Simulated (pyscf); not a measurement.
Single points on ωB97X-D3(BJ)/def2-SVP structures (PySCF, gas phase).

Q: Estimate the classical barrier height and the reaction energy of Cl–CH•–Cl + hydrogen fluoride (HF) → Cl atom (Cl•) + F–CH₂–Cl at ωB97M-D3(BJ)/def2-TZVP. The step runs on the doublet surface, breaks C–Cl, F–H and forms C–H, C–F; take the separated reactants as zero.

A: ΔE‡ = 54.2 kcal/mol, ΔE = +4.3 kcal/mol. Zero-point energy shifts the barrier by +1.9 kcal/mol. It is a concerted two-bond exchange, with an imaginary mode of 1117i cm⁻¹. On the product side the descent ends in what is likely a three-electron adduct, which functionals tend to overbind, 5.0 kcal/mol under the separated species and 54.9 kcal/mol under the saddle at ωB97X-D3(BJ)/def2-TZVP. This saddle turned up in a search for another step; its sides and bond changes are read from the two ends of the descent. This is the saddle that the search found; another between the same sides may lie lower. Left out: the spin-orbit lowering of Cl.
